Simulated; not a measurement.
## How the band gap of rhombohedral A7 Sb moves with the method

No measured gap is used here.

```csv
level (code),value (eV),cell (Å³/atom)
LDA+SOC,0.00,30.20
RPBE,0.00,30.20
r²SCAN+SOC,0.00,30.20
r²SCAN0,0.00,31.68
Hartree–Fock,6.63,60.66
```

Computed values are for a static lattice. Levels without +SOC have no spin–orbit coupling; where heavier elements are present it shifts gaps, mostly down, and can invert bands. A gap of zero means that the bands touch or overlap; how far they overlap is not shown.  r²SCAN0, Hartree–Fock: the cell comes from a level without a dispersion term, which matters for the spacing of layers, chains or molecules. Values are at the measured cell (atoms relaxed with PBEsol); r²SCAN0 at the level's own relaxed cell; Hartree–Fock at the level's own relaxed cell, in which the layers have drifted apart to about twice the measured volume. Its gap is thus that of nearly separate layers, not of bulk antimony, and mixes the effect of the method with that of the structure. Cutoffs and k meshes differ between the levels. The program's density-functional and Hartree–Fock values are scalar-relativistic unless marked +SOC, with PAW data made under PBE.

The program is a quantum-chemistry and plane-wave code.
